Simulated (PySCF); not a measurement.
H2S, triplet, at the geometry of the source list (a higher spin typed on purpose: for a closed-shell molecule this is an excited state); HF/6-31G run with PySCF.

Input for PySCF:
```python
from pyscf import gto, scf

mol = gto.Mole()
mol.atom = '''
    S    -0.03610000    0.61230000   -0.00000000
    H    -0.93710000   -0.36240000   -0.00000000
    H     0.97320000   -0.24990000    0.00000000
'''
mol.basis = '6-31g'
mol.spin = 2
mol.verbose = 4
mol.build()

mf = scf.UHF(mol)
mf.kernel()
mf.analyze()
```

Output, abridged:

```
PySCF version 2.14.0

[INPUT] verbose = 4
[INPUT] num. atoms = 3
[INPUT] num. electrons = 18
[INPUT] charge = 0
[INPUT] spin (= nelec alpha-beta = 2S) = 2
[INPUT] symmetry False subgroup None
[INPUT] Mole.unit = angstrom
[INPUT] Symbol           X                Y                Z      unit          X                Y                Z       unit  Magmom
[...]
nuclear repulsion = 13.0336731671505
number of shells = 11
number of NR pGTOs = 54
number of NR cGTOs = 17
basis = 6-31g
ecp = {}

******** <class 'pyscf.scf.uhf.UHF'> ********
method = UHF
initial guess = minao
damping factor = 0
level_shift factor = 0
DIIS = <class 'pyscf.scf.diis.CDIIS'>
diis_start_cycle = 1
diis_space = 8
diis_damp = 0
SCF conv_tol = 1e-09
SCF conv_tol_grad = None
SCF max_cycles = 50
direct_scf = True
direct_scf_tol = 1e-13
number electrons alpha = 10  beta = 8
Set gradient conv threshold to 3.16228e-05
init E= -398.517710368136

cycle= 1 E= -398.380463409873  delta_E= 0.137  |g|= 0.132  |ddm|= 3.86
cycle= 2 E= -398.39640990985  delta_E= -0.0159  |g|= 0.029  |ddm|= 0.513
cycle= 3 E= -398.39736502286  delta_E= -0.000955  |g|= 0.0099  |ddm|= 0.0952
cycle= 4 E= -398.397555709772  delta_E= -0.000191  |g|= 0.00387  |ddm|= 0.0524
cycle= 5 E= -398.397594594512  delta_E= -3.89e-05  |g|= 0.00113  |ddm|= 0.0283
cycle= 6 E= -398.39759779287  delta_E= -3.2e-06  |g|= 0.000332  |ddm|= 0.00857
cycle= 7 E= -398.397598026933  delta_E= -2.34e-07  |g|= 7.98e-05  |ddm|= 0.00202
cycle= 8 E= -398.397598042327  delta_E= -1.54e-08  |g|= 2.76e-05  |ddm|= 0.000711
cycle= 9 E= -398.397598046645  delta_E= -4.32e-09  |g|= 2.06e-05  |ddm|= 0.00063
cycle= 10 E= -398.39759804921  delta_E= -2.56e-09  |g|= 2.06e-05  |ddm|= 0.000443
cycle= 11 E= -398.39759804664  delta_E= 2.57e-09  |g|= 2.05e-05  |ddm|= 0.000445
cycle= 12 E= -398.397597937859  delta_E= 1.09e-07  |g|= 1.33e-05  |ddm|= 0.0232
cycle= 13 E= -398.397597866552  delta_E= 7.13e-08  |g|= 4.21e-06  |ddm|= 0.035
cycle= 14 E= -398.397597865592  delta_E= 9.6e-10  |g|= 1.36e-06  |ddm|= 0.00324
Extra cycle  E= -398.397597865596  delta_E= -3.58e-12  |g|= 7.29e-07  |ddm|= 1.05e-05
converged SCF energy = -398.397597865596  <S^2> = 2.0124533  2S+1 = 3.0082907
**** SCF Summaries ****
Total Energy =                        -398.397597865595628
Nuclear Repulsion Energy =              13.033673167150468
One-electron Energy =                 -575.401313560445487
Two-electron Energy =                  163.970042527699377
Two-electron Coulomb Energy =          189.685519488312963
DFT Exchange-Correlation Energy =      -25.715476960613586
**** MO energy ****
                             alpha | beta                alpha | beta
[...]
To work with the spin densities directly, `use mulliken_meta_spin()` only printing them here.

 ** Mulliken spin pop alpha/beta on meta-lowdin orthogonal AOs **
 ** Mulliken Spin Density (per AO)  **
spin_pop of  0 S 1s       -0.00000
spin_pop of  0 S 2s       -0.00000
spin_pop of  0 S 3s        0.03403
spin_pop of  0 S 4s        0.00144
spin_pop of  0 S 2px       0.00000
spin_pop of  0 S 2py      -0.00001
spin_pop of  0 S 2pz       0.00006
spin_pop of  0 S 3px       0.37682
spin_pop of  0 S 3py      -0.08937
spin_pop of  0 S 3pz       0.99901
spin_pop of  0 S 4px       0.04412
spin_pop of  0 S 4py      -0.00022
spin_pop of  0 S 4pz       0.00092
spin_pop of  1 H 1s        0.28953
spin_pop of  1 H 2s        0.03342
spin_pop of  2 H 1s        0.27828
spin_pop of  2 H 2s        0.03196
 ** Mulliken Spin Density (per atom)  **
spin density of  0 S =      1.36681
spin density of  1 H =      0.32295
spin density of  2 H =      0.31025
 ** Mulliken pop alpha/beta on meta-lowdin orthogonal AOs **
 ** Mulliken pop       alpha | beta **
[...]
In total            10.00000 | 8.00000
 ** Mulliken atomic charges   ( Nelec_alpha | Nelec_beta ) **
charge of  0S =      0.21381  (     8.57650      7.20969 )
charge of  1H =     -0.11078  (     0.71686      0.39391 )
charge of  2H =     -0.10304  (     0.70664      0.39640 )
Dipole moment(X, Y, Z, Debye):  0.07227, -0.76040, -0.00000
```
